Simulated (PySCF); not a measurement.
# Telling isomers of C₄H₈O apart by NMR

PySCF 2.14.0 with density-fitted response routines calculation with J: B3LYP/pcJ-1 (spin–dipole term left out of most H,H and C,H couplings), geometry: GFN2-xTB and GIAO PBE0/pcSseg-1 shieldings; fast rotation and ring inversion assumed for equivalent nuclei, no solvent model, no relativistic terms, one conformer.

Scale: ¹H and ¹³C against TMS (reference shieldings calculated alike). Multiplet labels drop J under 1 Hz and among equivalent protons, and merge close values. Unscaled 3J(H,H) run several per cent high. Shifts are as computed. Against solution values, carbons near 30 ppm lie about +3 ppm off and those near 130 ppm about +5 ppm. Of 1211 compounds with measured shifts, 218 miss one by over three times the rms of a fit or turn the order of signals round; such compounds aren't used in these exercises.

(1) Tabulate the signals of `CCC(C)=O`, `C=COCC`, `COC1CC1` and their relative energies.

(2) What is the quickest way to tell CCC(C)=O from C=COCC?

(3) What is the quickest way to tell CCC(C)=O from COC1CC1?

(4) What is the quickest way to tell C=COCC from COC1CC1?

Answers

(1) 
```tsv
SMILES	carbon types	δC	δH	E rel. (kcal/mol)
CCC(C)=O	1×C 1×CH2 2×CH3	211.7, 39.4, 32.1, 9.5	2.32 (q, 2H), 2.11 (s, 3H), 1.05 (t, 3H)	0.0
C=COCC	1×CH 2×CH2 1×CH3	160.2, 86.7, 64.5, 17.1	6.77 (dd, 1H), 4.12 (dd, 1H), 4.02 (dd, 1H), 3.71 (q, 2H), 1.40 (t, 3H)	24.2
COC1CC1	1×CH 2×CH2 1×CH3	60.3, 57.4, 6.8	3.44 (s, 3H), 3.02 (tt, 1H), 0.58 (m, 2H), 0.35 (m, 2H)	34.8
```

Energies are electronic energies at PBE0/pcSseg-1 on these geometries, without zero-point or thermal terms, each for the one conformer computed, which needn't be the lowest.

(2) Both give the same number of carbon signals, but DEPT or the intensities differ. The first has a ketone carbonyl carbon (C) at 211.7 ppm, the second an alkene carbon bearing oxygen (CH) at 160.2 ppm. In the proton spectra the most deshielded non-exchanging signals are 2.32 (q, J = 7.5 Hz, 2H) and 6.77 (dd, J = 15.7, 8.6 Hz, 1H).

(3) Count the carbon signals: 4 against 3. The first has a ketone carbonyl carbon (C) at 211.7 ppm, the second a three-membered-ring carbon (CH) at 57.4 ppm. Their most deshielded carbons lie at 211.7 and 60.3 ppm. In the proton spectra the most deshielded non-exchanging signals are 2.32 (q, J = 7.5 Hz, 2H) and 3.44 (s, 3H).

(4) Count the carbon signals: 4 against 3. The first has an alkene carbon bearing oxygen (CH) at 160.2 ppm, the second a three-membered-ring carbon (CH) at 57.4 ppm. Their most deshielded carbons lie at 160.2 and 60.3 ppm. In the proton spectra the most deshielded non-exchanging signals are 6.77 (dd, J = 15.7, 8.6 Hz, 1H) and 3.44 (s, 3H).

Wall times with 13 atoms in the input: PBE0/pcSseg-1 NMR shielding (3 runs), 9 to 11 s each; B3LYP/pcJ-1 indirect spin-spin coupling (3 runs), 19 to 26 s each. They ran on one thread (processor not recorded). The times give a sense of scale, and aren't a controlled comparison.
